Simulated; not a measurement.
Input file:

```yaml
crystal:
  periodic: [false, false, false]
  atoms:
    - {symbol: B, position_ang: [0.000000, -0.234412, 1.429806]}
    - {symbol: Al, position_ang: [0.000000, 0.118504, -0.594592]}
    - {symbol: H, position_ang: [0.000000, 0.368948, 2.463816]}
    - {symbol: H, position_ang: [0.000000, -1.026927, -1.883065]}
basis:
  gaussian: {orbitals: 6-31G}
magnetization: {spin_polarized: true, initial_magnetization: 0}
hamiltonian: {xc: {name: PBE}}
correlation: {method: rpa, electrons: outside_noble_gas}
```

```sh
$ dft run in.yaml --threads 1 --pin off --events-out ev --progress --plain --max-ram 2393MiB
```

Output:

```
328 factors; integrals over basis functions are off by at most 2.5e-4 eV
mean field evaluation 1: about -7293.1468 eV, gradient 1.6e1 eV
mean field evaluation 2: about -7293.1386 eV, gradient 1.6e1 eV
mean field evaluation 4: about -7294.9330 eV, gradient 7.2e0 eV
mean field evaluation 8: about -7295.5957 eV, gradient 2.2e-1 eV
mean field evaluation 16: about -7295.5964 eV, gradient 1.4e-5 eV
mean field evaluation 32: about -7295.5210 eV, gradient 2.5e0 eV
mean field evaluation 64: about -7294.1128 eV, gradient 2.1e-6 eV
mean field evaluation 96: about -7295.5195 eV, gradient 1.8e0 eV
mean field evaluation 128: about -7290.6402 eV, gradient 1.8e1 eV
mean field -7295.79722078 eV, -268.1156025945 hartree, gradient 4.7e-6 eV, S^2 0.750105; 17 other end points of the search recorded, 0 dependent functions left out
6 core orbitals not correlated: weight in the atoms' cores, before any rotation towards them, 1.000 or more for the frozen orbitals, at most 0.000 for the correlated occupied ones
reference -7280.87638963 eV, -267.5672721635 hartree; 4, 4 occupied and 16, 16 virtual orbitals, 328 factors
Total energy: -7286.04617602 eV, -267.7572583092 hartree
```

Ran on 1 thread of Arm Neoverse V2, shared host: 5.5 s wall, 0.15 GiB peak host memory.
